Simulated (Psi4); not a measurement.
# A workflow on H3MgNS (SMILES [NH2][Mg][SH])

We compute a structure relaxation (MP2/def2-SVP), then vibrational wavenumbers, then a single-point energy (CCSD(T)/cc-pVDZ) of H3MgNS. 

The calculation is run with Psi4 1.11.

**1. The molecule**

H3MgNS: 6 atoms, total charge 0, spin state singlet. As SMILES, `[NH2][Mg][SH]`. Geometry: relaxed at PBE0-D4/def2-TZVP. The run starts from this shape.

Bond lengths: N1–Mg2 1.879 Å, Mg2–S3 2.290 Å, N1–H4 1.009 Å, N1–H5 1.009 Å, S3–H6 1.345 Å. Angles: N1–Mg2–S3 179.2°, Mg2–N1–H4 126.4°, Mg2–N1–H5 126.4°, Mg2–S3–H6 92.8°, H4–N1–H5 107.3°.

**2. A structure relaxation at MP2/def2-SVP (density fitting, density fitting for correlation) (run 1)**

Input file calc.in:

```
memory 1600 MB

molecule mol {
  0 1
  N     -1.031800     0.193600    -1.115500
  Mg     0.046800    -0.000500     0.410900
  S      1.337700    -0.230500     2.288600
  H     -1.178500     1.042600    -1.640300
  H     -1.568300    -0.532800    -1.565300
  H      2.436200    -0.536400     1.575500
  units angstrom
}

set basis def2-SVP
set reference rhf
set geom_maxiter 60
set num_frozen_docc 7

optimize('mp2')
```

Started as:

```bash
psi4 calc.in calc.out -n 1
```

calc.out:

```text
Psi4 1.11 release

gradient() will perform analytic gradient computation.
    SCF Algorithm Type (re)set to DF.

   => Loading Basis Set <=

    Name: DEF2-SVP
    Role: ORBITAL
    Keyword: BASIS

         ---------------------------------------------------------
                                   SCF
                              RHF Reference
                        1 Threads,   1525 MiB Core
         ---------------------------------------------------------

  ==> Geometry <==

    Molecular point group: c1
    Full point group: C1

    Geometry (in Angstrom), charge = 0, multiplicity = 1:

[... 109 lines left out ...]
   @DF-RHF iter  14:  -653.16062351147036    5.68434e-13   1.86333e-10 DIIS
[... 382 lines left out ...]
   @DF-RHF iter   1:  -653.16054807666569   -1.60046e-02   6.27331e-05 DIIS
[... 116 lines left out ...]
	 SCS Opposite-Spin Energy  =      -0.3137385637342407 [Eh]
[... 228 lines left out ...]
             Iter  Converged  Remaining    Residual
[... 200 lines left out ...]
  @DF-RHF Final Energy:  -653.16059582526100
[... 239 lines left out ...]
   @DF-RHF iter   6:  -653.16057386938940   -1.22475e-09   6.47724e-08 DIIS
[... 194 lines left out ...]
	  Convergence Criteria     1.00e-06 *    3.00e-04 *             o    1.20e-03 *             o
[... 4 lines left out ...]
Next Geometry in Ang
	Fragment 1 (Ang)

	    N  -1.4475209076   0.2610804601  -2.0379248533
	   Mg  -0.3581411772   0.0650143669  -0.4956476227
	    S   0.9514605872  -0.1685912191   1.4030758183
	    H  -1.6013255868   1.1142965538  -2.5688160214
	    H  -1.9924497736  -0.4662327513  -2.4934973464
	    H   2.0435563070  -0.4732579339   0.6807971412

    Final optimized geometry and variables:
    Molecular point group: c1
    Full point group: C1

    Geometry (in Angstrom), charge = 0, multiplicity = 1:

    N           -1.447714439995     0.261116691625    -2.038140428579
    MG          -0.357918177919     0.064943206258    -0.496058853638
    S            0.951439547237    -0.168594459705     1.402887008180
    H           -1.601654723118     1.114380847045    -2.568869391165
    H           -1.992780747057    -0.466159894768    -2.493553794337
    H            2.044207989798    -0.473376913837     0.681722575285

    Psi4 run time: 0:00:04.67

[set-up sections that repeat, and orbital energies of the middle runs, are left out above]
```

Standard output:

```text
Optimizer: Optimization complete!
```

Run time: 5.7 s. Hardware: 1 thread of Intel Xeon 6975P-C (Granite Rapids), shared host; peak memory 0.24 GiB.

Steps, from the record of the run:

| step | energy from the first frame kept (eV) | largest force (eV/Å) |
| --- | --- | --- |
| 0 | 0.0000 | 0.3649 |
| 1 | -0.0108 | 0.0761 |
| 2 | -0.0108 | 0.0243 |
| 3 | -0.0110 | 0.0289 |
| 4 | -0.0111 | 0.0037 |

After the run. Bond lengths: N1–Mg2 1.898 Å, Mg2–S3 2.318 Å, N1–H4 1.017 Å, N1–H5 1.017 Å, S3–H6 1.344 Å. Angles: N1–Mg2–S3 179.3°, Mg2–N1–H4 126.7°, Mg2–N1–H5 126.7°, Mg2–S3–H6 92.4°, H4–N1–H5 106.6°.

**3. Vibrational wavenumbers at MP2/def2-SVP (density fitting, density fitting for correlation) (run 2)**

Input file input.inp:

```
memory 1600 MB

molecule {
  0 1
  N     -1.048582     0.196755    -1.137070
  Mg     0.041214     0.000581     0.405012
  S      1.350572    -0.232956     2.303958
  H     -1.202522     1.050019    -1.667799
  H     -1.593648    -0.530522    -1.592483
  H      2.443340    -0.537739     1.582793
}

set {
  basis                      def2-SVP
  reference                  rhf
  t                          298.15
  num_frozen_docc            7
  rotational_symmetry_number 1
}

e, wfn = frequencies('mp2', return_wfn=True)
```

Started as:

```bash
psi4 -i input.inp -o input.out -n 1
```

input.out:

```text
Psi4 1.11 release

         ----------------------------------------------------------
                                   FINDIF
         ----------------------------------------------------------

[... 675 lines left out ...]
   @DF-RHF iter  14:  -653.16056673867888   -1.13687e-13   1.88747e-10 DIIS
[... 812 lines left out ...]
   @DF-RHF iter   3:  -653.15936442765042   -5.62516e-02   5.54252e-04 DIIS/ADIIS
[... 726 lines left out ...]
	 Opposite-Spin Energy      =      -0.2614568446461744 [Eh]
[... 743 lines left out ...]
    Two-Electron Energy =                 358.8812009702336354
[... 751 lines left out ...]
 Dipole Y            :         -0.1525858            0.1596208            0.0070350
[... 787 lines left out ...]
   @DF-RHF iter  13:  -653.16054471286839    1.13687e-13   4.85415e-10 DIIS
[... 876 lines left out ...]
    Translational S                         38.779 [cal/(mol K)]      162.252 [J/(mol K)]       0.06179864 [mEh/K] (mol. weight = 72.9837 [u], P = 101325.00 [Pa])
[... 49 lines left out ...]
  Gibbs free energy, G = H - T * S
    Electronic contrib to G beyond E_e       0.000 [kcal/mol]        0.000 [kJ/mol]       0.00000000 [Eh]
    Translational contrib to G             -10.081 [kcal/mol]      -42.178 [kJ/mol]      -0.01606480 [Eh]
    Rotational contrib to G                 -6.085 [kcal/mol]      -25.460 [kJ/mol]      -0.00969719 [Eh]
    Vibrational contrib to G                19.274 [kcal/mol]       80.642 [kJ/mol]       0.03071488 [Eh]
  Correction G                               3.108 [kcal/mol]       13.004 [kJ/mol]       0.00495289 [Eh]
  Total G, Gibbs energy at  298.15 [K]                                                 -653.50135361 [Eh]
  *** Absolute Gibbs energy, not a free energy of formation ***

    Psi4 run time: 0:00:27.98

[set-up sections that repeat, and orbital energies of the middle runs, are left out above]
```

On the terminal:

```text
Warning: used thermodynamics relations inappropriate for low-frequency modes: ['130.7583' '132.4728' '149.8368' '352.2228' '376.1844' '524.1382'
 '544.5842']
```

Wall time 29 s (1 thread of Intel Xeon 6975P-C (Granite Rapids), shared host); peak memory 0.23 GiB.

**4. The energy at CCSD(T)/cc-pVDZ (run 3)**

Input file input.in:

```
memory 1.6 GB

molecule m {
  0 1
  N     -1.98153280     0.37181306    -2.14875088
  Mg     0.07788317     0.00109793     0.76536176
  S      2.55221119    -0.44022304     4.35384962
  H     -2.27243724     1.98424834    -3.15168334
  H     -3.01155826    -1.00254128    -3.00935673
  H      4.61724343    -1.01617944     2.99104528
  units bohr
}

set basis cc-pVDZ
set scf_type pk
set freeze_core true

energy_value, wavefunction = energy("ccsd(t)", return_wfn=True)
```

Started as:

```bash
psi4 -n 1 input.in input.out
```

input.out:

```text
Psi4 1.11 release

   => Loading Basis Set <=

    Name: CC-PVDZ
    Role: ORBITAL
    Keyword: BASIS

         ---------------------------------------------------------
                                   SCF
                              RHF Reference
                        1 Threads,   1525 MiB Core
         ---------------------------------------------------------

  ==> Geometry <==

    Molecular point group: c1
    Full point group: C1

    Geometry (in Bohr), charge = 0, multiplicity = 1:

[... 86 lines left out ...]
                        Total Energy        Delta E     RMS |[F,P]|
[... 7 lines left out ...]
   @RHF iter   6:  -653.40341787444754   -7.17004e-06   7.42426e-06 DIIS
[... 31 lines left out ...]
    Final Occupation by Irrep:
[... 28 lines left out ...]
 Dipole Y            :         -0.1475193            0.1596208            0.0121015
[... 97 lines left out ...]
	Two-electron energy          =     33.46345980765049
[... 81 lines left out ...]
    Singles MP2 correlation energy            =   -0.000000000000000
[... 7 lines left out ...]
      * CCSD total energy                     = -653.775045591320463
[... 1 line left out ...]
            **************************
            *                        *
            *        CCTRIPLES       *
            *                        *
            **************************

    Wave function   =    CCSD_T
    Reference wfn   =      RHF

    Nuclear Rep. energy (wfn)                =  106.843243937651039
    SCF energy          (wfn)                = -653.403418373241607
    Reference energy    (file100)            = -653.403418373242516
    CCSD energy         (file100)            =   -0.371627218077924
    Total CCSD energy   (file100)            = -653.775045591320463

    Number of ijk index combinations:              120
    Approx. words needed per explicit thread:          389344
    Number of threads for explicit ijk threading:    1

    MKL num_threads set to 1 for explicit threading.

    (T) energy                                =   -0.009122355191356
      * CCSD(T) total energy                  = -653.784167946511843

    Psi4 run time: 0:00:08.84
```

Run time: 9.9 s. Hardware: 1 thread of Intel Xeon 6975P-C (Granite Rapids), shared host; peak memory 0.36 GiB.

**5. Results**

```
                                                                      quantity             value
                                  run 1, MP2/def2-SVP: total energy at the end     -653.50631 Eh
              run 1, MP2/def2-SVP: correlation energy (7 core orbitals frozen)        -345.7 mEh
                               run 2, MP2/def2-SVP: lowest harmonic wavenumber          131 cm⁻¹
                              run 2, MP2/def2-SVP: highest harmonic wavenumber         3709 cm⁻¹
                                        run 2, MP2/def2-SVP: zero-point energy       87.4 kJ/mol
run 2, MP2/def2-SVP: ideal-gas entropy at 298.15 K (symmetry number 1 as used)  74.3 cal/(mol K)
                                          run 3, CCSD(T)/cc-pVDZ: total energy     -653.78417 Eh
                   run 3, CCSD(T)/cc-pVDZ: HOMO energy (Hartree–Fock orbitals)          -9.57 eV
                   run 3, CCSD(T)/cc-pVDZ: LUMO energy (Hartree–Fock orbitals)           1.29 eV
                 run 3, CCSD(T)/cc-pVDZ: HOMO–LUMO gap (Hartree–Fock orbitals)          10.86 eV
          run 3, CCSD(T)/cc-pVDZ: correlation energy (11 core orbitals frozen)        -380.7 mEh
                                        run 3, CCSD(T)/cc-pVDZ: (T) correction         -9.12 mEh
                                         run 3, CCSD(T)/cc-pVDZ: T1 diagnostic             0.013
```

**Reading.** The optimisation (run 1, MP2/def2-SVP) took 5 steps and changed the energy by -0.011 eV. All 12 modes are real, so the shape is a minimum at this level. The triples (run 3, CCSD(T)/cc-pVDZ) make up 2.4 % of the correlation energy.
